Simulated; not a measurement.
Input file for the program: R-CCSD(T)/aug-cc-pVTZ on H2O (SMILES O) with ghost functions, monomers drawn apart or pushed together.

Input:
```yaml
crystal:
  periodic: [false, false, false]
  atoms:
    - {symbol: O, position_ang: [-0.44657565, 0.39308325, 2.33172916]}
    - {symbol: H, position_ang: [-1.40830718, 0.32072730, 2.29322330]}
    - {symbol: H, position_ang: [-0.24182793, 1.33195852, 2.42251263]}
basis:
  gaussian:
    orbitals: aug-cc-pVTZ
    ghost_atoms:
      - {symbol: Ga, position_ang: [0.39670289, -0.37607595, 0.68515695]}
      - {symbol: H, position_ang: [1.88289631, -0.09762483, 1.12264838]}
      - {symbol: H, position_ang: [-0.22924294, -1.81109929, 0.85260488]}
      - {symbol: H, position_ang: [-0.28718893, 0.62612580, -0.33037689]}
magnetization: {spin_polarized: false}
correlation: {method: ccsd_t, electrons: outside_noble_gas}
scf: {lower_state_search: off}
```

Predict the final total energy.

-76.3428 hartree (reference determinant -76.0601, T1 diagnostic 0.010).

How many basis functions does it have, and what does it roughly cost on one machine?

220 functions; roughly 40 core-seconds.
